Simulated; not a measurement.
`Cc1ncc[nH]1` at its PBE0-D4/def2-TZVP geometry, where that method's forces vanish. Charge 0, multiplicity 1.

```xyz
12

C    -0.6546    1.5390   -0.8755
C    -0.0764    0.4326   -0.0751
N     0.6183    0.5630    1.0279
C     0.9482   -0.7069    1.4182
C     0.4471   -1.6211    0.5405
N    -0.2058   -0.8785   -0.4093
H    -0.4227    2.4800   -0.3803
H    -1.7414    1.4523   -0.9626
H    -0.2382    1.5690   -1.8865
H     1.5277   -0.8918    2.3092
H     0.4910   -2.6968    0.5030
H    -0.6931   -1.2407   -1.2096
```

What forces (eV/Å) does B3LYP-D4/def2-TZVPP give on these atoms? (Estimate.)

Computed: 
```
C1  -0.064  0.153 -0.084
C2  -0.065  0.224 -0.079
N3   0.052  0.191  0.100
C4   0.198 -0.168  0.294
C5   0.095 -0.346  0.115
N6  -0.167 -0.132 -0.276
H7  -0.021 -0.035 -0.040
H8   0.042  0.013 -0.007
H9  -0.027  0.007  0.034
H10 -0.041  0.010 -0.063
H11  0.000  0.082  0.008
H12 -0.002  0.000 -0.003
```

B3LYP here is the variant with VWN-RPA as its local correlation; programs differ in this.

Wall-clock times of runs on this molecule (12 atoms): PBE0-D4/def2-TZVPP single point, 3.4 s; B3LYP-D4/def2-TZVPP single point, 5.5 s; PBE0-D4/def2-TZVP relaxation, 23 s; PBE0-D4/def2-TZVP vibrational analysis, 3.1 min. They ran on 4 threads of Arm Neoverse V1. The hosts were shared with other jobs. The program was a development build.
